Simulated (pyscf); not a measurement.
Addition across a multiple bond or ene-type step: H₂C=S + hydrogen (H₂) -> H₃C–SH

Gas phase, singlet surface, charge 0. Bonds broken: H5–H6. Bonds formed: C1–H6, S2–H5. Single points on ωB97X-D3(BJ)/def2-SVP structures (PySCF, gas phase).

Transition state (Å):

```xyz
6

C      0.1636     0.5671    -0.0549
S      1.6997     0.6627    -0.8979
H      0.1332     0.8176     1.0175
H     -0.7521     0.8644    -0.5904
H      0.3849    -0.6785    -0.2160
H     -0.4070    -0.7187     0.2234
```

One imaginary mode, 1493i cm⁻¹; descent along it reached the two sides named, in the forms told below.

```tsv
bond	change	reactant side (Å)	saddle	product side
H5–H6	breaks	0.759	0.907	2.403
C1–H6	forms	4.1	1.434	1.098
S2–H5	forms	3.1	1.998	1.345
```

Electronic energies relative to the separated reactants (kJ/mol):

```csv
level,barrier,reaction energy,reverse barrier
ωB97X-D3(BJ)/def2-TZVP,199.1,-182.3,381.4
PBE/def2-TZVP,173.5,-168.4,341.9
r²SCAN/def2-TZVP,180.8,-174.9,355.7
B3LYP-D3(BJ)/def2-TZVP,199.3,-164.8,364.1
PBE0-D3(BJ)/def2-TZVP,174.5,-186.8,361.3
M06-2X/def2-TZVP,198.2,-170.4,368.6
ωB97M-D3(BJ)/def2-TZVP,199.9,-173.3,373.2
HF/def2-TZVP,235.9,-174.1,410.0
```

With ωB97M-D3(BJ)/def2-TZVP energies and thermal terms (ideal gas, 1 atm, RRHO with modes under 100 cm⁻¹ raised to 100, one conformer, R ln 2 for chiral ones without a mode under 150 cm⁻¹), in kJ/mol:

```tsv
T (K)	ΔH‡	ΔG‡	ΔH	ΔG
298	207.8	242.0	-150.2	-117.9
600	203.4	278.6	-153.4	-83.7
900	201.9	316.6	-153.9	-48.6
1200	202.0	354.8	-152.8	-13.6
```

On the product side the descent stops short of the staggered minimum, the only distinct conformer of H₃C–SH: its end lies 5.1 kJ/mol over that minimum and 376.3 kJ/mol under the saddle at ωB97X-D3(BJ)/def2-TZVP. At the saddle there is also a short C–H contact that neither side keeps. From the product side, CH₃• + SH• lies, by one bond made or cut, 38.5 kJ/mol under this saddle at ωB97M-D3(BJ)/def2-TZVP. This saddle turned up in a search for another step; its sides and bond changes are read from the two ends of the descent. This is the saddle that the search found; another between the same sides may lie lower.
